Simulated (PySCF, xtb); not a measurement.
Acid–base and redox partners of c1ccoc1. Gas-phase values, no solvent. Strings in code marks are SMILES.

Quantity: gas-phase deprotonation enthalpy at 298 K, in kJ/mol. Thermal and zero-point terms are GFN2-xTB rigid-rotor harmonic values (xtb). Levels without diffuse functions put anions too high.

Level 1: B3LYP-D3(BJ)/def2-TZVPD (PySCF)
Level 2: M06-2X/def2-TZVPD // B3LYP-D3(BJ)/def2-TZVPD (PySCF)
Level 3: B3LYP/6-31G* // B3LYP-D3(BJ)/def2-TZVPD (PySCF)
Level 4: SVWN5/6-31G* // B3LYP-D3(BJ)/def2-TZVPD (PySCF)

```json
[
 {"species": "proton removed from C1: `c1c[c-]co1` (not the most acidic site)", "level 1": "1660.3", "level 2": "1653.0", "level 3": "1731.9", "level 4": "1699.0"},
 {"species": "proton removed from C3: `[c-]1ccco1`", "level 1": "1640.6", "level 2": "1633.8", "level 3": "1709.9", "level 4": "1682.0"}
]
```
